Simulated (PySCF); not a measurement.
Calculation: PBE-D3(BJ)/def2-TZVP // B3LYP-D3(BJ)/def2-SVP run with PySCF 2.14.0. Isolated molecules, 0 K electronic values unless said otherwise. 

Reference species (SMILES): `N` (neutral, multiplicity 1).

| Item | Value |
|---|---|
| HOMO–LUMO gap | 6.26 eV |
| dipole moment | 1.75 D |
| HOMO | -6.07 eV |

Changed species: `c1ccncc1` (free base pyridine; the reference has free base NH3).

### Question
Give the shifts of the HOMO–LUMO gap, dipole moment and HOMO.

### Answer
the HOMO–LUMO gap drops by 2.22 eV, to 4.04 eV; the dipole moment increases by 0.41 D, to 2.16 D; the HOMO rises by 0.23 eV, to -5.84 eV.
